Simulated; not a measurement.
# Molecular dynamics of FH5SSi

The input (input.yaml):

```yaml
crystal:
  periodic: [false, false, false]
  atoms:
    - { symbol: Si, position_ang: [-0.164165, -0.054522, -0.141237] }
    - { symbol: H, position_ang: [-0.146093, 0.265681, 1.548649] }
    - { symbol: H, position_ang: [1.152648, -0.721598, 0.121482] }
    - { symbol: H, position_ang: [-0.116309, 1.386411, -0.499635] }
    - { symbol: F, position_ang: [-0.664131, -0.992412, -1.38637] }
    - { symbol: S, position_ang: [-2.596102, 0.083177, 0.695056] }
    - { symbol: H, position_ang: [-2.716492, -1.217435, 1.088727] }
    - { symbol: H, position_ang: [-1.184854, 0.271899, 1.52103] }
basis:
  gaussian: { orbitals: "6-31G*" }
hamiltonian:
  xc: blyp
md:
  timestep: 0.5
  n_steps: 200
  ensemble: nve
  temperature: 300.0
  initial_velocities: maxwell_boltzmann
  seed: 10282
```

Run as:

```bash
$ dft run input.yaml --threads 1 --pin off --max-ram 2048MiB --backend cpu --events-out ev --progress --plain --runs-dir out
```

It starts at the highest image of a converged band. Of that band: Neighbouring images differ by up to 2.3 eV, so the band resolves the path poorly. A vibrational analysis at the climbing image gives one clearly imaginary mode, 1234i cm⁻¹: a first-order saddle point.

Output, in part (one step line in 3, the closing report, with atoms numbered from 0):

```
md step     0: t =     0.00 fs  T =   300.0 K  F+E_penalty+E_count = -21508.36850597 eV  E_kin = 0.232668 eV  conserved = -21508.13583797 eV  (24 SCF iters)
md step     3: t =     1.50 fs  T =   274.2 K  F+E_penalty+E_count = -21508.34832811 eV  E_kin = 0.212692 eV  conserved = -21508.13563644 eV  (29 SCF iters)
md step     6: t =     3.00 fs  T =   227.7 K  F+E_penalty+E_count = -21508.31197977 eV  E_kin = 0.176603 eV  conserved = -21508.13537708 eV  (29 SCF iters)
md step     9: t =     4.50 fs  T =   201.1 K  F+E_penalty+E_count = -21508.29137359 eV  E_kin = 0.155939 eV  conserved = -21508.13543418 eV  (29 SCF iters)
md step    12: t =     6.00 fs  T =   189.7 K  F+E_penalty+E_count = -21508.28265539 eV  E_kin = 0.147131 eV  conserved = -21508.13552438 eV  (29 SCF iters)
md step    15: t =     7.50 fs  T =   180.7 K  F+E_penalty+E_count = -21508.27555104 eV  E_kin = 0.140110 eV  conserved = -21508.13544070 eV  (29 SCF iters)
md step    18: t =     9.00 fs  T =   187.9 K  F+E_penalty+E_count = -21508.28099517 eV  E_kin = 0.145691 eV  conserved = -21508.13530396 eV  (28 SCF iters)
md step    21: t =    10.50 fs  T =   237.3 K  F+E_penalty+E_count = -21508.31924155 eV  E_kin = 0.184013 eV  conserved = -21508.13522883 eV  (29 SCF iters)
md step    24: t =    12.00 fs  T =   346.5 K  F+E_penalty+E_count = -21508.40396209 eV  E_kin = 0.268704 eV  conserved = -21508.13525768 eV  (28 SCF iters)
md step    27: t =    13.50 fs  T =   517.9 K  F+E_penalty+E_count = -21508.53700479 eV  E_kin = 0.401685 eV  conserved = -21508.13531996 eV  (28 SCF iters)
md step    30: t =    15.00 fs  T =   744.5 K  F+E_penalty+E_count = -21508.71286368 eV  E_kin = 0.577408 eV  conserved = -21508.13545596 eV  (27 SCF iters)
md step    33: t =    16.50 fs  T =  1005.4 K  F+E_penalty+E_count = -21508.91532328 eV  E_kin = 0.779750 eV  conserved = -21508.13557353 eV  (28 SCF iters)
md step    36: t =    18.00 fs  T =  1279.8 K  F+E_penalty+E_count = -21509.12822984 eV  E_kin = 0.992544 eV  conserved = -21508.13568553 eV  (28 SCF iters)
md step    39: t =    19.50 fs  T =  1546.4 K  F+E_penalty+E_count = -21509.33523326 eV  E_kin = 1.199344 eV  conserved = -21508.13588952 eV  (27 SCF iters)
md step    42: t =    21.00 fs  T =  1778.9 K  F+E_penalty+E_count = -21509.51538978 eV  E_kin = 1.379638 eV  conserved = -21508.13575209 eV  (27 SCF iters)
md step    45: t =    22.50 fs  T =  1997.2 K  F+E_penalty+E_count = -21509.68460939 eV  E_kin = 1.548931 eV  conserved = -21508.13567870 eV  (26 SCF iters)
md step    48: t =    24.00 fs  T =  2207.5 K  F+E_penalty+E_count = -21509.84792566 eV  E_kin = 1.712036 eV  conserved = -21508.13589005 eV  (26 SCF iters)
md step    51: t =    25.50 fs  T =  2381.8 K  F+E_penalty+E_count = -21509.98291999 eV  E_kin = 1.847232 eV  conserved = -21508.13568773 eV  (28 SCF iters)
md step    54: t =    27.00 fs  T =  2542.5 K  F+E_penalty+E_count = -21510.10750693 eV  E_kin = 1.971871 eV  conserved = -21508.13563601 eV  (27 SCF iters)
md step    57: t =    28.50 fs  T =  2703.2 K  F+E_penalty+E_count = -21510.23199746 eV  E_kin = 2.096475 eV  conserved = -21508.13552222 eV  (28 SCF iters)
md step    60: t =    30.00 fs  T =  2880.4 K  F+E_penalty+E_count = -21510.36959488 eV  E_kin = 2.233938 eV  conserved = -21508.13565708 eV  (28 SCF iters)
md step    63: t =    31.50 fs  T =  3046.9 K  F+E_penalty+E_count = -21510.49914757 eV  E_kin = 2.363062 eV  conserved = -21508.13608512 eV  (28 SCF iters)
md step    66: t =    33.00 fs  T =  3145.2 K  F+E_penalty+E_count = -21510.57508512 eV  E_kin = 2.439286 eV  conserved = -21508.13579961 eV  (28 SCF iters)
md step    69: t =    34.50 fs  T =  3209.5 K  F+E_penalty+E_count = -21510.62490969 eV  E_kin = 2.489180 eV  conserved = -21508.13572960 eV  (26 SCF iters)
md step    72: t =    36.00 fs  T =  3258.1 K  F+E_penalty+E_count = -21510.66259342 eV  E_kin = 2.526835 eV  conserved = -21508.13575886 eV  (27 SCF iters)
md step    75: t =    37.50 fs  T =  3289.4 K  F+E_penalty+E_count = -21510.68697923 eV  E_kin = 2.551130 eV  conserved = -21508.13584902 eV  (28 SCF iters)
md step    78: t =    39.00 fs  T =  3280.6 K  F+E_penalty+E_count = -21510.68055694 eV  E_kin = 2.544328 eV  conserved = -21508.13622857 eV  (27 SCF iters)
md step    81: t =    40.50 fs  T =  3185.8 K  F+E_penalty+E_count = -21510.60665360 eV  E_kin = 2.470806 eV  conserved = -21508.13584770 eV  (27 SCF iters)
md step    84: t =    42.00 fs  T =  3058.5 K  F+E_penalty+E_count = -21510.50765499 eV  E_kin = 2.372024 eV  conserved = -21508.13563124 eV  (27 SCF iters)
md step    87: t =    43.50 fs  T =  2939.4 K  F+E_penalty+E_count = -21510.41535357 eV  E_kin = 2.279648 eV  conserved = -21508.13570577 eV  (28 SCF iters)
md step    90: t =    45.00 fs  T =  2826.8 K  F+E_penalty+E_count = -21510.32805007 eV  E_kin = 2.192391 eV  conserved = -21508.13565858 eV  (28 SCF iters)
md step    93: t =    46.50 fs  T =  2722.5 K  F+E_penalty+E_count = -21510.24719745 eV  E_kin = 2.111439 eV  conserved = -21508.13575863 eV  (26 SCF iters)
md step    96: t =    48.00 fs  T =  2621.7 K  F+E_penalty+E_count = -21510.16871979 eV  E_kin = 2.033295 eV  conserved = -21508.13542441 eV  (26 SCF iters)
md step    99: t =    49.50 fs  T =  2568.5 K  F+E_penalty+E_count = -21510.12752452 eV  E_kin = 1.992011 eV  conserved = -21508.13551354 eV  (27 SCF iters)
md step   102: t =    51.00 fs  T =  2553.1 K  F+E_penalty+E_count = -21510.11581242 eV  E_kin = 1.980085 eV  conserved = -21508.13572737 eV  (27 SCF iters)
md step   105: t =    52.50 fs  T =  2548.9 K  F+E_penalty+E_count = -21510.11236115 eV  E_kin = 1.976798 eV  conserved = -21508.13556360 eV  (27 SCF iters)
md step   108: t =    54.00 fs  T =  2571.5 K  F+E_penalty+E_count = -21510.13006779 eV  E_kin = 1.994383 eV  conserved = -21508.13568499 eV  (27 SCF iters)
md step   111: t =    55.50 fs  T =  2609.2 K  F+E_penalty+E_count = -21510.15922282 eV  E_kin = 2.023560 eV  conserved = -21508.13566257 eV  (27 SCF iters)
md step   114: t =    57.00 fs  T =  2654.3 K  F+E_penalty+E_count = -21510.19445939 eV  E_kin = 2.058580 eV  conserved = -21508.13587935 eV  (28 SCF iters)
md step   117: t =    58.50 fs  T =  2674.3 K  F+E_penalty+E_count = -21510.20989205 eV  E_kin = 2.074070 eV  conserved = -21508.13582254 eV  (26 SCF iters)
md step   120: t =    60.00 fs  T =  2681.7 K  F+E_penalty+E_count = -21510.21520037 eV  E_kin = 2.079811 eV  conserved = -21508.13538968 eV  (26 SCF iters)
md step   123: t =    61.50 fs  T =  2734.3 K  F+E_penalty+E_count = -21510.25619815 eV  E_kin = 2.120648 eV  conserved = -21508.13554993 eV  (26 SCF iters)
md step   126: t =    63.00 fs  T =  2819.2 K  F+E_penalty+E_count = -21510.32199870 eV  E_kin = 2.186451 eV  conserved = -21508.13554720 eV  (27 SCF iters)
md step   129: t =    64.50 fs  T =  2924.9 K  F+E_penalty+E_count = -21510.40414629 eV  E_kin = 2.268403 eV  conserved = -21508.13574329 eV  (26 SCF iters)
md step   132: t =    66.00 fs  T =  3019.1 K  F+E_penalty+E_count = -21510.47731090 eV  E_kin = 2.341496 eV  conserved = -21508.13581519 eV  (26 SCF iters)
md step   135: t =    67.50 fs  T =  3093.3 K  F+E_penalty+E_count = -21510.53456000 eV  E_kin = 2.399007 eV  conserved = -21508.13555342 eV  (26 SCF iters)
md step   138: t =    69.00 fs  T =  3170.7 K  F+E_penalty+E_count = -21510.59505181 eV  E_kin = 2.459057 eV  conserved = -21508.13599453 eV  (26 SCF iters)
md step   141: t =    70.50 fs  T =  3193.8 K  F+E_penalty+E_count = -21510.61298226 eV  E_kin = 2.476957 eV  conserved = -21508.13602542 eV  (26 SCF iters)
md step   144: t =    72.00 fs  T =  3148.5 K  F+E_penalty+E_count = -21510.57777104 eV  E_kin = 2.441871 eV  conserved = -21508.13590042 eV  (26 SCF iters)
md step   147: t =    73.50 fs  T =  3053.2 K  F+E_penalty+E_count = -21510.50375851 eV  E_kin = 2.367922 eV  conserved = -21508.13583615 eV  (26 SCF iters)
md step   150: t =    75.00 fs  T =  2926.5 K  F+E_penalty+E_count = -21510.40526196 eV  E_kin = 2.269692 eV  conserved = -21508.13557003 eV  (27 SCF iters)
md step   153: t =    76.50 fs  T =  2799.3 K  F+E_penalty+E_count = -21510.30687459 eV  E_kin = 2.171048 eV  conserved = -21508.13582611 eV  (26 SCF iters)
md step   156: t =    78.00 fs  T =  2644.3 K  F+E_penalty+E_count = -21510.18642488 eV  E_kin = 2.050789 eV  conserved = -21508.13563551 eV  (27 SCF iters)
md step   159: t =    79.50 fs  T =  2486.7 K  F+E_penalty+E_count = -21510.06389802 eV  E_kin = 1.928564 eV  conserved = -21508.13533369 eV  (26 SCF iters)
md step   162: t =    81.00 fs  T =  2373.1 K  F+E_penalty+E_count = -21509.97580285 eV  E_kin = 1.840444 eV  conserved = -21508.13535910 eV  (26 SCF iters)
md step   165: t =    82.50 fs  T =  2307.7 K  F+E_penalty+E_count = -21509.92513873 eV  E_kin = 1.789796 eV  conserved = -21508.13534249 eV  (26 SCF iters)
md step   168: t =    84.00 fs  T =  2284.5 K  F+E_penalty+E_count = -21509.90743419 eV  E_kin = 1.771792 eV  conserved = -21508.13564200 eV  (26 SCF iters)
md step   171: t =    85.50 fs  T =  2267.5 K  F+E_penalty+E_count = -21509.89401484 eV  E_kin = 1.758580 eV  conserved = -21508.13543522 eV  (24 SCF iters)
md step   174: t =    87.00 fs  T =  2282.8 K  F+E_penalty+E_count = -21509.90573045 eV  E_kin = 1.770425 eV  conserved = -21508.13530565 eV  (27 SCF iters)
md step   177: t =    88.50 fs  T =  2348.7 K  F+E_penalty+E_count = -21509.95712259 eV  E_kin = 1.821531 eV  conserved = -21508.13559113 eV  (27 SCF iters)
md step   180: t =    90.00 fs  T =  2426.4 K  F+E_penalty+E_count = -21510.01743849 eV  E_kin = 1.881787 eV  conserved = -21508.13565164 eV  (27 SCF iters)
md step   183: t =    91.50 fs  T =  2491.5 K  F+E_penalty+E_count = -21510.06827178 eV  E_kin = 1.932330 eV  conserved = -21508.13594160 eV  (27 SCF iters)
md step   186: t =    93.00 fs  T =  2508.0 K  F+E_penalty+E_count = -21510.08082712 eV  E_kin = 1.945136 eV  conserved = -21508.13569080 eV  (27 SCF iters)
md step   189: t =    94.50 fs  T =  2507.0 K  F+E_penalty+E_count = -21510.07993106 eV  E_kin = 1.944342 eV  conserved = -21508.13558954 eV  (25 SCF iters)
md step   192: t =    96.00 fs  T =  2503.5 K  F+E_penalty+E_count = -21510.07748749 eV  E_kin = 1.941586 eV  conserved = -21508.13590121 eV  (27 SCF iters)
md step   195: t =    97.50 fs  T =  2463.2 K  F+E_penalty+E_count = -21510.04602232 eV  E_kin = 1.910390 eV  conserved = -21508.13563233 eV  (27 SCF iters)
md step   198: t =    99.00 fs  T =  2418.5 K  F+E_penalty+E_count = -21510.01126514 eV  E_kin = 1.875654 eV  conserved = -21508.13561124 eV  (27 SCF iters)
md step   200: t =   100.00 fs  T =  2393.9 K  F+E_penalty+E_count = -21509.99217399 eV  E_kin = 1.856626 eV  conserved = -21508.13554814 eV  (25 SCF iters)
Total energy: -21509.99261055 eV, -790.4776484409 hartree
Atom 0 at    -0.495253    -0.306849    -0.401169 Å, force    -0.574300     0.972187     3.331489 eV/Å
Atom 1 at     4.775755     3.627568     9.649773 Å, force    -0.185908     0.001130    -0.031753 eV/Å
Atom 2 at     0.381635    -1.252470     0.384506 Å, force    -0.527437     0.062024     0.280554 eV/Å
Atom 3 at     0.202326     1.029488    -0.255844 Å, force    -0.436045    -0.110088    -0.457792 eV/Å
Atom 4 at    -0.416722    -0.999143    -1.812433 Å, force    -0.503673    -0.290734    -1.927077 eV/Å
Atom 5 at    -2.744290     0.124088     0.675721 Å, force     1.969832    -1.489665    -1.554560 eV/Å
Atom 6 at    -3.128961    -1.195599     0.366381 Å, force     0.071629     0.856273     0.327398 eV/Å
Atom 7 at     4.033068     3.631992     9.522943 Å, force     0.185902    -0.001127     0.031741 eV/Å
Dipole moment:     0.186345    -0.119930    -0.057425 e Å
```

The run went to its last step. The conserved energy stayed within 0.077 meV per atom of its start (net change 0.036 meV per atom), so the integration is sound. The kinetic energy rose, since the run started high on the potential surface and went downhill. It ends in pieces (FH3SSi + H2), so much of that is their flight and rotation, not heat. A run of 0.1 ps of so small a system gives no equilibrium averages. The orbitals stay closed-shell, which can raise the energy where a bond breaks towards radicals; this wasn't checked here.

Between its relaxed ends the band would form Si1–S6, H2–H8 and break Si1–H2, S6–H8. These pairs go: Si1–S6 2.58 → 2.53 Å, H2–H8 1.04 → 0.75 Å, Si1–H2 1.72 → 12.01 Å, S6–H8 1.65 → 11.68 Å. In the last frame they stand as after the step (other bonds may differ from the relaxed reactants and products). It ends as FH3SSi + H2. Pairs count as bonded within 1.25 times the sum of covalent radii (0.12 Å more for H–H).

Last frame:

```xyz
8
Properties=species:S:1:pos:R:3
Si -0.495 -0.307 -0.401
H 4.776 3.628 9.650
H 0.382 -1.252 0.385
H 0.202 1.030 -0.256
F -0.417 -0.999 -1.812
S -2.744 0.124 0.676
H -3.129 -1.196 0.366
H 4.033 3.632 9.523
```

The run took 5.5 min on 1 thread of Arm Neoverse V1, on a shared host, peak memory 0.1 GiB.
